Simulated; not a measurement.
The gradient vanishes at this geometry of BH3.

```xyz
4

B      0.0000     0.0000     0.0000
H      1.2138     0.0000     0.0000
H     -0.6069     1.0512     0.0000
H     -0.6069    -1.0512     0.0000
```
Charge 0, spin multiplicity 1.

### Question
A frequency calculation with PBE/cc-pVDZ, restricted as run follows. What does it show?

### Answer
Minimum. Vibrational wavenumbers (cm⁻¹): 1110, 1132, 1132, 2491, 2639, 2639.
